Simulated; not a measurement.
Consider the isomerisation: `CCN(C)C` → tert-butylamine.

Calculated with an electronic-structure code (gas phase, PBE0-D4/def2-TZVP geometries, no zero-point term in ΔE). CCSD(T)/CBS is the MP2 limit (def2-TZVPP, def2-QZVPP) plus CCSD(T) − MP2 in def2-TZVPP, frozen cores. Functionals use def2-TZVPP. One conformer a species, not always the lowest.

```json
{"level": "PBE-D4", "ΔE (kcal/mol)": "-14.7", "difference from CCSD(T)/CBS": "2.5"}
{"level": "revPBE-D4", "ΔE (kcal/mol)": "-14.9", "difference from CCSD(T)/CBS": "2.3"}
{"level": "B2PLYP", "ΔE (kcal/mol)": "-15.2", "difference from CCSD(T)/CBS": "2.0"}
{"level": "PBE-QIDH", "ΔE (kcal/mol)": "-16.5", "difference from CCSD(T)/CBS": "0.7"}
{"level": "PBE", "ΔE (kcal/mol)": "-14.3", "difference from CCSD(T)/CBS": "2.9"}
{"level": "r2SCANh", "ΔE (kcal/mol)": "-16.2", "difference from CCSD(T)/CBS": "1.0"}
{"level": "r2SCAN0", "ΔE (kcal/mol)": "-16.3", "difference from CCSD(T)/CBS": "0.9"}
{"level": "CAM-B3LYP", "ΔE (kcal/mol)": "-14.5", "difference from CCSD(T)/CBS": "2.7"}
{"level": "HF/def2-TZVPP", "ΔE (kcal/mol)": "-14.5", "difference from CCSD(T)/CBS": "2.7"}
{"level": "SCS-MP2/def2-TZVPP", "ΔE (kcal/mol)": "-16.5", "difference from CCSD(T)/CBS": "0.7"}
{"level": "CCSD(T)/CBS", "ΔE (kcal/mol)": "-17.2", "difference from CCSD(T)/CBS": "0"}
```

Largest T1 diagnostic among the species: 0.009.

From BLYP to BHLYP (50 % exact exchange), in def2-TZVPP and without D4, ΔE moves by −1.5 kcal/mol. At CCSD(T), def2-SVP lies +1.8 kcal/mol from the extrapolated value and def2-TZVPP +0.6 kcal/mol. In def2-TZVPP, CCSD(T) changes the Hartree–Fock value by −2.1 kcal/mol (the triples alone add −0.2 kcal/mol) and MP2 changes it by −3.0 kcal/mol.

CCSD(T)/CBS has its own doubt, a few kJ/mol and more with outer-core shells, so smaller differences from it don't rank the levels.

Wall-clock times of runs on species here (16 atoms): revPBE-D4/def2-TZVPP single point (2 runs), 3.2 to 6.5 s each on 2 to 4 threads; PBE0-D4/def2-TZVPP single point (2 runs), 6.5 to 9 s each on 2 to 4 threads; PBE0-D4/def2-TZVP relaxation (2 runs), 20 to 34 s each on 2 to 4 threads, plus one NVIDIA H100 GPU for one of the runs; CCSD(T)/def2-TZVPP single point (2 runs), 7.5 s to 10 min each on 2 to 4 threads, plus one NVIDIA H100 GPU for one of the runs. The processor wasn't recorded. Some GPUs were shared, and the program was a development build.
